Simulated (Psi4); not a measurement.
# N2H4 (hydrazine): HF/6-311+G(d,p)

Aim: the vertical electron affinity of N2H4 (hydrazine) at HF/6-311+G**, from 2 runs. The job is set up through a Python script.

The results are computed with Psi4 1.11.

### 1 The system as given

N2H4: 6 atoms, total charge 0, spin state singlet. SMILES: `NN`. Geometry: relaxed at PBE0-D4/def2-TZVP. This is one conformer, not always the lowest.

Bond lengths: N1–N2 1.415 Å, N1–H3 1.014 Å, N1–H4 1.011 Å, N2–H5 1.014 Å, N2–H6 1.011 Å. Angles: N1–N2–H5 112.7°, N1–N2–H6 108.2°, N2–N1–H3 112.7°, N2–N1–H4 108.2°, H5–N2–H6 108.3°, H3–N1–H4 108.3°.

### 2 The energy at HF/6-311+G(d,p)

Input file run.py:

```python
import psi4

psi4.set_memory(1600000000)
psi4.set_num_threads(1)
psi4.set_output_file('run.log', False)

m = psi4.geometry("""
0 1
N     -0.135100    -0.701700     0.195900
N      0.447300     0.583800     0.089900
H     -1.076200    -0.737600    -0.180500
H      0.438700    -1.352200    -0.322700
H      0.103900     1.104700    -0.709700
H      0.221500     1.102900     0.927100
units angstrom
symmetry c1
""")

options = {'basis': '6-311+G**', 'reference': 'rhf', 'puream': True, 'scf_type': 'pk'}
psi4.set_options(options)

result = psi4.energy("hf")
print('E =', round(result, 9))
```

Launch:

```console
$ python run.py
```

run.log:

```text
[...]
  Running in c1 symmetry.
[...]
  Nuclear repulsion =   41.833711016275608
[...]
  Multiplicity = 1
[...]
  Nalpha       = 9
  Nbeta        = 9
[...]
    Number of basis functions: 68
[...]
   @RHF iter   1:  -111.12061301924278   -4.91319e-01   6.43368e-03 ADIIS/DIIS
[...]
   @RHF iter   7:  -111.21663119020496   -1.14150e-07   9.83308e-07 DIIS
[...]
    Orbital Energies [Eh]
    ---------------------
    Doubly Occupied:
       1A    -15.568946     2A    -15.568458     3A     -1.263099
       4A     -1.010731     5A     -0.682273     6A     -0.672100
       7A     -0.615844     8A     -0.413343     9A     -0.407846
[...]
  @RHF Final Energy:  -111.21663119020496
   => Energetics <=
    Nuclear Repulsion Energy =             41.8337110162756076
    One-Electron Energy =                -233.6954417385096008
    Two-Electron Energy =                  80.6450995320290360
    Total Energy =                       -111.2166311902049642
[...]
 Multipole Moments:
 ------------------------------------------------------------------------------------
     Multipole            Electronic (a.u.)      Nuclear  (a.u.)        Total (a.u.)
 ------------------------------------------------------------------------------------
 L = 1.  Multiply by 2.5417464519 to convert [e a0] to [Debye]
 Dipole X            :          0.1690004           -0.7676393           -0.5986389
 Dipole Y            :         -0.0638076            0.2898422            0.2260347
 Dipole Z            :          0.1547216           -0.7028019           -0.5480803
 Magnitude           :                                                    0.8425273
[...]
```

Standard output:

```text
E = -111.21663119
```

It took 1.2 s on 1 thread of Intel Xeon 6975P-C (Granite Rapids), shared host; peak memory 0.23 GiB.

### 3 The doublet anion

Input file h4n2.py:

```python
import psi4

psi4.set_memory(1600000000)
psi4.set_num_threads(1)
psi4.set_output_file('output.dat', False)

m = psi4.geometry("""
-1 2
N     -0.135100    -0.701700     0.195900
N      0.447300     0.583800     0.089900
H     -1.076200    -0.737600    -0.180500
H      0.438700    -1.352200    -0.322700
H      0.103900     1.104700    -0.709700
H      0.221500     1.102900     0.927100
units angstrom
symmetry c1
""")

psi4.set_options(dict(basis='6-311+G**', reference='uhf', puream=True, scf_type='pk', maxiter=100))

e_tot = psi4.energy("hf")
print(f'hf energy: {e_tot:.10f} Eh')
for k, v in sorted(psi4.core.scalar_variables().items()):
    print(f'{k:45s} {v:18.10f}')
```

Launch:

```console
$ python h4n2.py
```

output.dat:

```text
[...]
  Running in c1 symmetry.
[...]
  Nuclear repulsion =   41.833711016275608
[...]
  Multiplicity = 2
[...]
  Nalpha       = 10
  Nbeta        = 9
[...]
    Number of basis functions: 68
[...]
   @UHF iter   1:  -110.95452126967250   -3.25227e-01   7.52630e-03 DIIS/ADIIS
[...]
   @UHF iter  10:  -111.11197727479413   -4.28698e-08   4.34443e-07 DIIS
[...]
   @S^2 Observed:                7.514419384E-01
[...]
    Orbital Energies [Eh]
    ---------------------
    Alpha Occupied:
       1A    -15.367330     2A    -15.366827     3A     -1.063779
       4A     -0.815696     5A     -0.484487     6A     -0.470588
       7A     -0.419821     8A     -0.212698     9A     -0.208084
      10A      0.100866
    Alpha Virtual:
      11A      0.247145    12A      0.298707    13A      0.312893
      14A      0.345144    15A      0.357435    16A      0.367280
      17A      0.432596    18A      0.452932    19A      0.465811
      20A      0.510349    21A      0.510708    22A      0.646607
      23A      0.860192    24A      0.892743    25A      0.930996
[...]
  @UHF Final Energy:  -111.11197727479413
   => Energetics <=
    Nuclear Repulsion Energy =             41.8337110162756076
    One-Electron Energy =                -237.2103578587953905
    Two-Electron Energy =                  84.2646695677256616
    Total Energy =                       -111.1119772747941283
  UHF NO Occupations:
  HONO-2 :    8  A 1.9998193
  HONO-1 :    9  A 1.9996798
  HONO-0 :   10  A 1.0000000
  LUNO+0 :   11  A 0.0003202
  LUNO+1 :   12  A 0.0001807
[...]
 Multipole Moments:
 ------------------------------------------------------------------------------------
     Multipole            Electronic (a.u.)      Nuclear  (a.u.)        Total (a.u.)
 ------------------------------------------------------------------------------------
 L = 1.  Multiply by 2.5417464519 to convert [e a0] to [Debye]
 Dipole X            :          1.4303616           -0.7676393            0.6627222
 Dipole Y            :         -0.5398078            0.2898422           -0.2499655
 Dipole Z            :          1.3096379           -0.7028019            0.6068360
 Magnitude           :                                                    0.9327023
[...]
```

Standard output:

```text
hf energy: -111.1119772748 Eh
CURRENT ENERGY                                   -111.1119772748
CURRENT REFERENCE ENERGY                         -111.1119772748
DD SOLVATION ENERGY                                 0.0000000000
HF KINETIC ENERGY                                 111.2762766473
HF POTENTIAL ENERGY                              -222.3882539221
HF TOTAL ENERGY                                  -111.1119772748
HF VIRIAL RATIO                                     1.9985235004
NUCLEAR REPULSION ENERGY                           41.8337110163
ONE-ELECTRON ENERGY                              -237.2103578588
PCM POLARIZATION ENERGY                             0.0000000000
PE ENERGY                                           0.0000000000
SCF ITERATION ENERGY                             -111.1119772748
SCF ITERATIONS                                     10.0000000000
SCF TOTAL ENERGY                                 -111.1119772748
TWO-ELECTRON ENERGY                                84.2646695677
```

Wall time 1.3 s (1 thread of Intel Xeon 6975P-C (Granite Rapids), shared host); peak memory 0.23 GiB.

### 4 Summary of results

Level: HF/6-311+G**.

| quantity | value |
| --- | --- |
| singlet N2H4: total energy | -111.21663 Eh |
| singlet N2H4: dipole moment | 2.14 D |
| singlet N2H4: HOMO energy | -11.10 eV |
| singlet N2H4: LUMO energy | 2.94 eV |
| singlet N2H4: HOMO–LUMO gap | 14.04 eV |
| doublet anion: total energy | -111.11198 Eh |
| doublet anion: HOMO energy (highest over α and β) | 2.74 eV |
| doublet anion: LUMO energy (lowest over α and β) | 6.73 eV |
| doublet anion: ⟨S²⟩ | 0.751 |
| vertical electron affinity (to the doublet anion) | -2.848 eV |

What this shows: The anion lies 2.85 eV (66 kcal/mol) above the neutral: the electron isn't bound at this level, and such a value depends on the basis. Hartree–Fock misses the correlation that binds many anions. The HOMO (doublet anion) lies at positive energy, 2.74 eV: the electron is unbound at this level or held by a compact basis; values depend on the basis.
